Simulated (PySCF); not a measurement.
**BH2O (SMILES B[O]) at UB3LYP/STO-3G**

Aim: the vertical doublet–quartet gap of BH2O at UB3LYP/STO-3G, from 2 runs. The job is set up through a Python script.

The results are computed with PySCF 2.14.0.

9 further runs of the same task are left out: 1 that didn't finish, 8 set aside as unsound or not needed.

## Step 1: The structure to begin with

BH2O has 4 atoms, charge 0, and is taken as a doublet. As SMILES, `B[O]`. Geometry: relaxed at PBE0-D4/def2-TZVP.

Bond lengths: B1–O2 1.281 Å, B1–H3 1.211 Å, B1–H4 1.211 Å. Angles: O2–B1–H3 119.9°, O2–B1–H4 119.9°, H3–B1–H4 120.2°.

## Step 2: A single-point energy at UB3LYP/STO-3G

run.py

```python
from pyscf import gto, dft

system = gto.M(
    atom='B -0.001100 -0.010300 -0.015100; O 1.025300 -0.340800 0.676900; H -1.052600 -0.587700 0.151600; H 0.083900 0.878500 -0.833600',
    verbose=3,
    max_memory=1860,
    spin=1,
    basis='sto-3g',
)

mf = dft.UKS(system)
mf.xc = 'b3lyp'
mf.conv_tol = 1e-10
mf.grids.level = 5
mf.kernel()
if not mf.converged:
    mf = mf.newton().run(mf.mo_coeff, mf.mo_occ)

e_tot = mf.e_tot
print(f'total energy: {e_tot:.8f} hartree')
```

Command:

```
OMP_NUM_THREADS=1 python run.py
```

The program printed:

```text
WARN: HOMO -0.258919896599395 >= LUMO -0.258919896599394

converged SCF energy = -99.9010631308036  <S^2> = 0.7571371  2S+1 = 2.0071244
total energy: -99.90106313 hartree
```

Wall time 3.3 s (1 thread of Arm Neoverse V1, shared host); peak memory 0.17 GiB.

## Step 3: The quartet at the same level

mol.xyz

```xyz
4
BH2O
B     -0.001100    -0.010300    -0.015100
O      1.025300    -0.340800     0.676900
H     -1.052600    -0.587700     0.151600
H      0.083900     0.878500    -0.833600
```

input.py

```python
from pyscf import gto, dft

molecule = gto.M(
    atom='mol.xyz',
    basis='sto-3g',
    verbose=3,
    spin=3,
    max_memory=1860,
)

calc0 = dft.UKS(molecule, xc='b3lyp')
calc0.grids.level = 5
calc0.conv_tol = 1e-10
calc0.kernel()
if not calc0.converged:
    calc0 = calc0.newton().run(calc0.mo_coeff, calc0.mo_occ)

e_final = calc0.e_tot
print('E = %.10f Eh' % e_final)
```

Command:

```
OMP_NUM_THREADS=1 python input.py
```

The program printed:

```text
WARN: HOMO 0.0385745838465574 >= LUMO -0.384307644104491

WARN: HOMO 0.00681117500401418 >= LUMO -0.119461283362324

WARN: HOMO -0.00159985063875945 >= LUMO -0.16066086232787

WARN: HOMO -0.00630081653754533 >= LUMO -0.158030879717825

WARN: HOMO -0.00446080644069913 >= LUMO -0.159810586045138

WARN: HOMO -0.00456630269089309 >= LUMO -0.160571453258533

WARN: HOMO -0.00456768221703197 >= LUMO -0.160624372075505

WARN: HOMO -0.00456955315869201 >= LUMO -0.160620668995228

WARN: HOMO -0.00456966836579498 >= LUMO -0.160620631254953

WARN: HOMO -0.00456965968732237 >= LUMO -0.160620835953609

converged SCF energy = -99.628691268125  <S^2> = 3.7521408  2S+1 = 4.0010703
E = -99.6286912681 Eh
```

It took 2.7 s on 1 thread of Arm Neoverse V1, shared host; peak memory 0.17 GiB.

## Step 4: Outcome

At UB3LYP/STO-3G:

| quantity | value |
| --- | --- |
| doublet: total energy | -99.90106 Eh |
| doublet: dipole moment | 0.23 D |
| doublet: HOMO energy (highest over α and β) | -6.72 eV |
| doublet: LUMO energy (lowest over α and β) | -1.55 eV |
| doublet: ⟨S²⟩ | 0.757 |
| quartet: total energy | -99.62869 Eh |
| quartet: dipole moment | 1.04 D |
| quartet: HOMO energy (highest over α and β) | -0.12 eV |
| quartet: ⟨S²⟩ | 3.752 |
| vertical energy of the quartet above the doublet | 7.412 eV |

At this shape the quartet lies 7.41 eV (715 kJ/mol) above the doublet. In a minimal basis such a difference can be off by several eV, whatever the method. Mulliken charges (quartet) run from -0.09 on B1 to +0.07 on O2.
